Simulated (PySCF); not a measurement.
# Proton affinity (−ΔH): calculation against experiment

Energies: ωB97X-D3(BJ)/def2-TZVP (PySCF, density fitting, integration grid level 2) on PBE0-D3(BJ)/def2-SVP structures. ωB97X-D3(BJ) is ωB97X-V with D3(BJ) in place of VV10. Zero-point and thermal terms (298.15 K, 1 bar) come from unscaled PBE0-D3(BJ)/def2-SVP harmonic frequencies, with soft modes damped to free rotors in the entropy.

| molecule | computed / kJ/mol | measured / kJ/mol | difference |
| --- | --- | --- | --- |
| acetonitrile, `CC#N` (C2H3N) | 793 | 779 | 13 |
| propionic acid, `CCC(=O)O` (C3H6O2) | 815 | 797 | 17 |
| `O=C(O)C1CC1` (C4H6O2) | 836 | 821 | 14 |
| `CC1=CCC1` (C5H8) | 836 | 842 | -5 |
| hydrazine, `NN` (H4N2) | 873 | 853 | 20 |

Measured values: NIST Chemistry WebBook, evaluated or the median of agreeing entries. Evaluated proton affinities, basicities and acidities carry uncertainties of about 8 kJ/mol, some more. Mean signed difference 12.0 kJ/mol, mean absolute 14.2 kJ/mol, over these rows.

Task: What do calculation and experiment give for 2-pentyne, `CC#CCC` (C5H8)?

Result: Computed 791 kJ/mol, measured 810 kJ/mol.

Differences come from unrounded values, so a last digit can differ from that of the printed terms.

Time and hardware: 6 timed runs behind this (inputs of 6 to 13 atoms) needed 42 s to 15 min of wall time each (median 7.1 min), on one thread of various Arm Neoverse and Intel Xeon processors. The hosts were shared, so the times are rough.
